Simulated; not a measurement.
Input for the program: R-B3LYP/def2-TZVPPD on CH4 (SMILES C) with ghost functions, monomers drawn apart or pushed together. Files ending in .json are basis or fitting sets from the Basis Set Exchange.

Input:
```yaml
crystal:
  periodic: [false, false, false]
  atoms:
    - {symbol: C, position_ang: [0.16616276, 0.22636284, 7.52636483]}
    - {symbol: H, position_ang: [0.11947736, -0.31243899, 8.47176298]}
    - {symbol: H, position_ang: [0.28068445, 1.29209024, 7.71816844]}
    - {symbol: H, position_ang: [1.01610955, -0.13266879, 6.94780594]}
    - {symbol: H, position_ang: [-0.75220871, 0.05538322, 6.96641171]}
basis:
  gaussian:
    orbitals: def2-TZVPPD.json
    ghost_atoms:
      - {symbol: Si, position_ang: [0.66080176, 1.33791132, 0.64120448]}
      - {symbol: Ge, position_ang: [-0.36327853, -0.80312333, 0.37042253]}
      - {symbol: H, position_ang: [0.10281531, 2.03573018, 1.82168199]}
      - {symbol: H, position_ang: [0.41364779, 2.16509865, -0.56402167]}
      - {symbol: H, position_ang: [2.12381500, 1.18202262, 0.82137389]}
      - {symbol: H, position_ang: [0.11555655, -1.79325123, 1.44607971]}
      - {symbol: H, position_ang: [-0.01901249, -1.39424524, -1.00953434]}
      - {symbol: H, position_ang: [-1.89585503, -0.69020458, 0.47132665]}
hamiltonian:
  xc: {name: B3LYP}
scf: {lower_state_search: off}
```

It printed:

```
WARN dft: RAYON_NUM_THREADS=1 ignored (pool sized by the plan → 1); use --threads N
Functional definition: B3LYP
these checks for a lower state are left out or cut short: stability, starts, cluster_reference, orbital_swaps, neighbouring_geometries, increment
integrals: 0.24 GiB planned
1392 factors; their error is unknown
mean field: 1.69 GiB planned
mean field evaluation 1: about -1097.5684 eV, gradient 5.0e1 eV
mean field evaluation 2: about -1095.4018 eV, gradient 5.4e1 eV
mean field evaluation 4: about -1103.1393 eV, gradient 6.3e-2 eV
mean field evaluation 8: about -1103.1265 eV, gradient 1.3e-3 eV
mean field -1103.12650002 eV, -40.5391511498 hartree, gradient 3.2e-6 eV, S^2 0.000000; 0 other end points of the search recorded, 0 dependent functions left out
reference -1103.12669097 eV, -40.5391581670 hartree; 5, 5 occupied and 304, 304 virtual orbitals, 1392 factors
Total energy: -1103.12669097 eV, -40.5391581670 hartree
Checks for a lower state left out: stability, starts, cluster_reference, orbital_swaps, neighbouring_geometries, increment
```

Self-consistency was reached.

Cost: about 6 core-seconds (a rough figure).
